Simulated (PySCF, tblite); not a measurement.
Isomers of C3H7P. Method: GFN2-xTB as coded in tblite; computed harmonic values from a numerical Hessian at the method's own geometry, unscaled. The method is semi-empirical: single wavenumbers can be off by several per cent or more. Modes of hydrogen on phosphorus can be 10 to 20 % off. One conformer each.

Electronic energies: PBE0/pcSseg-1 single points on the GFN2-xTB geometries (PySCF, gas phase).

```
    SMILES  electronic energy, lowest = 0 (kJ/mol)
[H]/P=C\CC                                    32.4
    CP1CC1                                     0.0
    C1CPC1                                    10.8
     C=CPC                                    32.1
   C=C(C)P                                    33.7
   C/C=C\P                                    41.1
   CC(C)=P                                    17.2
```

Question: How do GFN2-xTB zero-point energies change the relative energies?

Answer: 
```tsv
SMILES	ZPE (kJ/mol)	of it from modes above 1550 cm⁻¹	electronic (kJ/mol)	with ZPE, lowest = 0 (kJ/mol)	lowest mode (cm⁻¹)	rings
CP1CC1	237.0	127.2	0.0	0.0	107	1
C1CPC1	238.3	120.4	10.8	12.1	188	1
CC(C)=P	233.1	120.9	17.2	13.3	108	0
C=CPC	228.2	132.5	32.1	23.4	72	0
[H]/P=C\CC	234.9	121.0	32.4	30.3	60	0
C=C(C)P	225.6	128.5	33.7	22.3	99	0
C/C=C\P	225.8	127.5	41.1	29.8	60	0
```

The zero-point energies span 12.7 kJ/mol, from `C=C(C)P` to `C1CPC1`. The lowest isomer stays, but the order above it changes.

Question: And how do the electronic energies of GFN2-xTB itself compare?

Answer: `CP1CC1` 28.4; `C1CPC1` 0.0; `CC(C)=P` 33.8; `C=CPC` 65.1; `[H]/P=C\CC` 48.9; `C=C(C)P` 47.1; `C/C=C\P` 53.2 kJ/mol, lowest = 0. Against the energies above, taken from the same isomer `CP1CC1`, the largest difference is 39.2 kJ/mol.

Question: What do entropy and thermal enthalpy add at 298.15 K and 1 bar (rigid rotor, harmonic oscillator, one conformer each)?

Answer: 
```
    SMILES  point group  symmetry number  S (J/(mol K))  H − H(0) (kJ/mol)  ZPE + H − H(0) − TS (kJ/mol)
    C1CPC1           Cs                1          286.3              14.09                         167.0
   CC(C)=P           Cs                1          314.1              17.76                         157.3
     C=CPC           C1                1          318.1              18.16                         151.6
[H]/P=C\CC           C1                1          313.1              17.16                         158.7
   C=C(C)P           C1                1          316.7              18.15                         149.3
   C/C=C\P           Cs                1          322.1              18.30                         148.0
```

Not tabulated: `CP1CC1` (point group not settled).

Wall time of the runs with 11 atoms in the input, where recorded: PBE0/pcSseg-1 NMR shielding in PySCF (7 runs), 6.7 to 26 s each. They ran on one thread of Arm Neoverse V1 (where recorded). Each time covers all that its run computed. Some hosts were shared, so the times are rough.
